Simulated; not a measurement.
Program: an electronic-structure code.

Input:

```yaml
crystal:
  periodic: [false, false, false]
  atoms:
    - { symbol: C, position_ang: [-1.861176, -0.538234, -0.263357] }
    - { symbol: C, position_ang: [-0.54636, -0.847202, -0.271375] }
    - { symbol: "N", position_ang: [0.065474, -1.576075, -1.28648] }
    - { symbol: C, position_ang: [0.38846, -0.420942, 0.837224] }
    - { symbol: C, position_ang: [1.231071, 0.828091, 0.473574] }
    - { symbol: "N", position_ang: [0.492558, 2.061351, 0.258568] }
    - { symbol: H, position_ang: [-2.30864, -0.042687, 0.598836] }
    - { symbol: H, position_ang: [-2.523746, -0.81772, -1.087627] }
    - { symbol: H, position_ang: [-0.448709, -1.65831, -2.157219] }
    - { symbol: H, position_ang: [1.055061, -1.408766, -1.43251] }
    - { symbol: H, position_ang: [1.065965, -1.258835, 1.083141] }
    - { symbol: H, position_ang: [-0.197113, -0.203072, 1.744382] }
    - { symbol: H, position_ang: [1.824108, 0.61571, -0.435908] }
    - { symbol: H, position_ang: [1.970267, 0.997352, 1.275287] }
    - { symbol: H, position_ang: [-0.258932, 1.901049, -0.415345] }
    - { symbol: H, position_ang: [0.028711, 2.345588, 1.123111] }
basis:
  gaussian: { orbitals: def2-SVP }
hamiltonian:
  xc: b3lyp
neb:
  order_check: false
  images: 5
  f_tol: 0.03
  max_iterations: 8
  max_displacement: 0.02
  optimiser: fire
  final_atoms:
    - { symbol: C, position_ang: [-1.86124758, -0.57199017, -0.25073869] }
    - { symbol: C, position_ang: [-0.53094499, -0.78992991, -0.31081038] }
    - { symbol: "N", position_ang: [0.11769519, -1.27429094, -1.44603546] }
    - { symbol: C, position_ang: [0.40439252, -0.39639203, 0.80903816] }
    - { symbol: C, position_ang: [1.2435467, 0.86662555, 0.49016853] }
    - { symbol: "N", position_ang: [0.49706629, 2.09799642, 0.2952642] }
    - { symbol: H, position_ang: [-2.31024554, -0.11903876, 0.63362394] }
    - { symbol: H, position_ang: [-2.52696742, -0.83843951, -1.07644087] }
    - { symbol: H, position_ang: [-0.4828253, -1.67956795, -2.15699275] }
    - { symbol: H, position_ang: [0.94104528, -1.8431015, -1.27252839] }
    - { symbol: H, position_ang: [1.09300838, -1.23622716, 1.02554723] }
    - { symbol: H, position_ang: [-0.18075224, -0.22547542, 1.72673503] }
    - { symbol: H, position_ang: [1.84000207, 0.67577011, -0.41818855] }
    - { symbol: H, position_ang: [1.96664109, 1.0195212, 1.3101644] }
    - { symbol: H, position_ang: [-0.19145955, 1.97199303, -0.4487947] }
  initial_path: idpp
```

Command:

```bash
$ dft run input.yaml --threads 2 --pin off --max-ram 3072MiB --backend cpu --events-out ev --progress --plain --runs-dir out
```

Problem. Does this input run?

Solution. The program refused the input.

```
Error: invalid value for `neb.final_atoms`: lists 15 atoms but crystal.atoms has 16 — the final endpoint must contain the same atoms in the same order
```

The B3LYP/def2-SVP path search behind this (16 atoms in its input) lasted 0.03 s of wall time on 2 threads of Intel Xeon Platinum 8488C (Sapphire Rapids). The host was shared, and the program was a development build.
